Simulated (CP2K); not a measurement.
# CH2N2 (methanediimine): BLYP-D3(BJ)/DZVP-MOLOPT-SR-GTH (core potential)

Aim: the vertical singlet–triplet gap of CH2N2 (methanediimine) at BLYP-D3(BJ)/DZVP-MOLOPT-SR-GTH (core potential), from 2 runs. 

The calculation is run with CP2K 2026.2.

## Step 1: The molecule

CH2N2 has 5 atoms, charge 0, and is taken as a singlet. As SMILES, `N=C=N`. The coordinates come from a PBE0-D4/def2-TZVP relaxation.

Bond lengths: N1–C2 1.217 Å, C2–N3 1.217 Å, N1–H4 1.010 Å, N3–H5 1.010 Å. Angles: N1–C2–N3 171.2°, C2–N1–H4 119.5°, C2–N3–H5 119.5°.

## Step 2: A single-point energy at BLYP-D3(BJ)/DZVP-MOLOPT-SR-GTH (core potential)

The input, qs.inp:

```
&GLOBAL
 PROJECT_NAME qs
 RUN_TYPE ENERGY
 PRINT_LEVEL MEDIUM
&END GLOBAL

&FORCE_EVAL
 METHOD QS
 &DFT
  BASIS_SET_FILE_NAME BASIS_MOLOPT
  POTENTIAL_FILE_NAME GTH_POTENTIALS
  &QS
   METHOD GPW
   EPS_DEFAULT 1.0E-10
  &END QS
  ! real-space grids
  &MGRID
   CUTOFF 400
   REL_CUTOFF 50
   NGRIDS 4
  &END MGRID
  &POISSON
   PERIODIC NONE
   POISSON_SOLVER MULTIPOLE
  &END POISSON
  &SCF
   SCF_GUESS ATOMIC
   EPS_SCF 1.0E-06
   MAX_SCF 150
   ADDED_MOS 5
   &DIAGONALIZATION
    ALGORITHM STANDARD
   &END DIAGONALIZATION
   &MIXING
    METHOD DIRECT_P_MIXING
    ALPHA 0.4
   &END MIXING
  &END SCF
  &XC
   &XC_FUNCTIONAL BLYP
   &END XC_FUNCTIONAL
   &VDW_POTENTIAL
    POTENTIAL_TYPE PAIR_POTENTIAL
    &PAIR_POTENTIAL
     TYPE DFTD3(BJ)
     PARAMETER_FILE_NAME dftd3.dat
     REFERENCE_FUNCTIONAL BLYP
     R_CUTOFF 15
    &END PAIR_POTENTIAL
   &END VDW_POTENTIAL
  &END XC
  &PRINT
   &MOMENTS
    PERIODIC F
    REFERENCE COM
    MAX_MOMENT 1
   &END MOMENTS
   &MO ON
    ENERGIES T
    OCCUPATION_NUMBERS T
    NDIGITS 6
    &EACH
     QS_SCF 0
    &END EACH
    ADD_LAST NUMERIC
   &END MO
   &HIRSHFELD OFF
   &END HIRSHFELD
  &END PRINT
 &END DFT
 ! atoms, cell and kinds
 &SUBSYS
  ! box in angstrom
  &CELL
   ABC 10.6 7.9 7.8
   PERIODIC NONE
  &END CELL
  &COORD
   N     -1.223010    -0.197100    -0.034990
   C     -0.008090    -0.139620    -0.075660
   N      1.197320    -0.245880    -0.204970
   H     -1.767940     0.622550    -0.262140
   H      1.801730    -0.039940     0.577760
  &END COORD
  &TOPOLOGY
   &CENTER_COORDINATES
   &END CENTER_COORDINATES
  &END TOPOLOGY
  &KIND N
   BASIS_SET DZVP-MOLOPT-SR-GTH-q5
   POTENTIAL GTH-BLYP-q5
  &END KIND
  &KIND C
   BASIS_SET DZVP-MOLOPT-SR-GTH-q4
   POTENTIAL GTH-BLYP-q4
  &END KIND
  &KIND H
   BASIS_SET DZVP-MOLOPT-SR-GTH-q1
   POTENTIAL GTH-BLYP-q1
  &END KIND
 &END SUBSYS
&END FORCE_EVAL
```

Started as:

```
$ OMP_NUM_THREADS=1 cp2k.psmp qs.inp > qs.out
```

What it wrote:

```text
CP2K| version string:                                       CP2K version 2026.2
[...]
 GLOBAL| Method name                                                        CP2K
[...]
 GLOBAL| Run type                                                         ENERGY
[...]
 DFT| Spin restricted Kohn-Sham (RKS) calculation                            RKS
 DFT| Multiplicity                                                             1
[...]
 DFT| Charge                                                                   0
[...]
 FUNCTIONAL| BECKE88:
 FUNCTIONAL| LYP:
[...]
 QS| Method:                                                                 GPW
[...]
 QS| Density cutoff [a.u.]:                                                200.0
[...]
 QS| Relative density cutoff [a.u.]:                                        25.0
[...]
                             - Atoms:                                          5
[...]
                             - Spherical basis functions:                     49
[...]
 Number of electrons:                                                         16
[...]
     1 P_Mix/Diag. 0.40E+00    0.5     1.05211395       -26.2561370305 -2.63E+01
[...]
    14 DIIS/Diag.  0.72E-06    0.5     0.00000088       -26.6862009512 -6.80E-12
  *** SCF run converged in    14 steps ***
[...]
  Overlap energy of the core charge distribution:               0.00000334766274
  Self energy of the core charge distribution:                -66.03474574860040
  Core Hamiltonian energy:                                     19.88152433030562
  Hartree energy:                                              26.88425442859248
  Exchange-correlation energy:                                 -7.41257845095665
  Dispersion energy:                                           -0.00465885820190
  Total energy:                                               -26.68620095119811
[...]
                     Mulliken Population Analysis
 #  Atom  Element  Kind  Atomic population                           Net charge
       1     N        1          5.335592                             -0.335592
       2     C        2          3.569056                              0.430944
       3     N        1          5.335639                             -0.335639
       4     H        3          0.879878                              0.120122
       5     H        3          0.879835                              0.120165
 # Total charge                             16.000000                  0.000000
[...]
  Dipole moment [Debye]
    X=  0.9965930E-01 Y=  0.1713672E+01 Z=  0.9283595E+00  Total=      1.9515267
 ENERGY| Total FORCE_EVAL ( QS ) energy [hartree]            -26.686200951198114
[...]
```

Wall time 8.7 s (1 thread of Arm Neoverse V1, shared host); peak memory 0.57 GiB.

## Step 3: The triplet at the same level

The input, molecule.xyz:

```xyz
5

N     -1.223010    -0.197100    -0.034990
C     -0.008090    -0.139620    -0.075660
N      1.197320    -0.245880    -0.204970
H     -1.767940     0.622550    -0.262140
H      1.801730    -0.039940     0.577760
```

The input, mol.inp:

```
&GLOBAL
   PROJECT mol
   RUN_TYPE ENERGY
   PRINT_LEVEL MEDIUM
&END GLOBAL

&FORCE_EVAL
   METHOD QS
   &DFT
      BASIS_SET_FILE_NAME BASIS_MOLOPT
      POTENTIAL_FILE_NAME GTH_POTENTIALS
      MULTIPLICITY 3
      UKS T
      &QS
         METHOD GPW
         EPS_DEFAULT 1.0E-10
      &END QS
      &MGRID
         CUTOFF 400
         REL_CUTOFF 50
         NGRIDS 4
      &END MGRID
      &POISSON
         PERIODIC NONE
         POISSON_SOLVER MULTIPOLE
      &END POISSON
      &SCF
         SCF_GUESS ATOMIC
         EPS_SCF 1.0E-06
         MAX_SCF 30
         &OT
            MINIMIZER DIIS
            PRECONDITIONER FULL_SINGLE_INVERSE
         &END OT
         &OUTER_SCF
            EPS_SCF 1.0E-06
            MAX_SCF 5
         &END OUTER_SCF
      &END SCF
      &XC
         &XC_FUNCTIONAL BLYP
         &END XC_FUNCTIONAL
         &VDW_POTENTIAL
            POTENTIAL_TYPE PAIR_POTENTIAL
            &PAIR_POTENTIAL
               TYPE DFTD3(BJ)
               PARAMETER_FILE_NAME dftd3.dat
               REFERENCE_FUNCTIONAL BLYP
               R_CUTOFF 15
            &END PAIR_POTENTIAL
         &END VDW_POTENTIAL
      &END XC
      &PRINT
         &MOMENTS
            PERIODIC F
            REFERENCE COM
            MAX_MOMENT 1
         &END MOMENTS
         &MO_CUBES
            NLUMO 3
            NHOMO -1
            WRITE_CUBE F
         &END MO_CUBES
         &HIRSHFELD OFF
         &END HIRSHFELD
      &END PRINT
   &END DFT
   &SUBSYS
      &CELL
         ABC 10.6 7.9 7.8
         PERIODIC NONE
      &END CELL
      &TOPOLOGY
         COORD_FILE_NAME molecule.xyz
         COORD_FILE_FORMAT XYZ
         &CENTER_COORDINATES
         &END CENTER_COORDINATES
      &END TOPOLOGY
      &KIND N
         BASIS_SET DZVP-MOLOPT-SR-GTH-q5
         POTENTIAL GTH-BLYP-q5
      &END KIND
      &KIND C
         BASIS_SET DZVP-MOLOPT-SR-GTH-q4
         POTENTIAL GTH-BLYP-q4
      &END KIND
      &KIND H
         BASIS_SET DZVP-MOLOPT-SR-GTH-q1
         POTENTIAL GTH-BLYP-q1
      &END KIND
   &END SUBSYS
&END FORCE_EVAL
```

Started as:

```
$ OMP_NUM_THREADS=1 cp2k.psmp mol.inp > mol.out
```

What it wrote:

```text
CP2K| version string:                                       CP2K version 2026.2
[...]
 GLOBAL| Method name                                                        CP2K
[...]
 GLOBAL| Run type                                                         ENERGY
[...]
 DFT| Spin unrestricted (spin-polarized) Kohn-Sham calculation               UKS
 DFT| Multiplicity                                                             3
[...]
 DFT| Charge                                                                   0
[...]
 FUNCTIONAL| BECKE88:
 FUNCTIONAL| LYP:
[...]
 QS| Method:                                                                 GPW
[...]
 QS| Density cutoff [a.u.]:                                                200.0
[...]
 QS| Relative density cutoff [a.u.]:                                        25.0
[...]
                             - Atoms:                                          5
[...]
                             - Spherical basis functions:                     49
[...]
 Number of electrons:                                                          9
[...]
     1 OT DIIS     0.80E-01    1.1     0.13642898       -24.1937953332 -2.42E+01
[...]
    27 OT SD       0.80E-01    1.1     0.00000099       -26.4730961099 -6.98E-11
  *** SCF run converged in    27 steps ***
[...]
  Overlap energy of the core charge distribution:               0.00000334766274
  Self energy of the core charge distribution:                -66.03474574860040
  Core Hamiltonian energy:                                     20.26453880643439
  Hartree energy:                                              26.76677243091694
  Exchange-correlation energy:                                 -7.46500608814859
  Dispersion energy:                                           -0.00465885820190
  Total energy:                                               -26.47309610993681
[...]
                     Mulliken Population Analysis
 #  Atom  Element  Kind  Atomic population (alpha,beta) Net charge  Spin moment
       1     N        1         2.954449     2.328155    -0.282603     0.626294
       2     C        2         2.138867     1.500940     0.360193     0.637927
       3     N        1         2.936754     2.349557    -0.286311     0.587196
       4     H        3         0.478730     0.414384     0.106886     0.064346
       5     H        3         0.491201     0.406965     0.101835     0.084236
 # Total charge and spin        9.000000     7.000000    -0.000000     2.000000
[...]
  Dipole moment [Debye]
    X=  0.3842001E-02 Y=  0.1093618E+01 Z=  0.5198187E+00  Total=      1.2108782
[...]
 HOMO - LUMO gap [eV] :    0.892308
 ENERGY| Total FORCE_EVAL ( QS ) energy [hartree]            -26.473096109936812
[...]
```

Run time: 2.2 min. Hardware: 1 thread of Arm Neoverse V1, shared host; peak memory 0.71 GiB.

## Step 4: Summary of results

Level: BLYP-D3(BJ)/DZVP-MOLOPT-SR-GTH (core potential).

| quantity | value |
| --- | --- |
| singlet: total energy | -26.68620 Eh |
| singlet: dipole moment | 1.95 D |
| singlet: HOMO energy | -6.74 eV |
| singlet: LUMO energy | -0.06 eV |
| singlet: HOMO–LUMO gap | 6.68 eV |
| singlet: dispersion energy | -12.23 kJ/mol |
| triplet: total energy | -26.47310 Eh |
| triplet: dipole moment | 1.21 D |
| triplet: HOMO energy (highest over α and β) | -0.84 eV |
| triplet: dispersion energy | -12.23 kJ/mol |
| triplet: ⟨S²⟩ | 2.005 |
| vertical energy of the triplet above the singlet | 5.799 eV |

In words: At this shape the triplet lies 5.80 eV (134 kcal/mol) above the singlet. Mulliken charges (singlet) run from -0.34 on N3 to +0.43 on C2; they depend strongly on the basis. Mulliken charges (triplet) run from -0.29 on N3 to +0.36 on C2; they depend strongly on the basis.
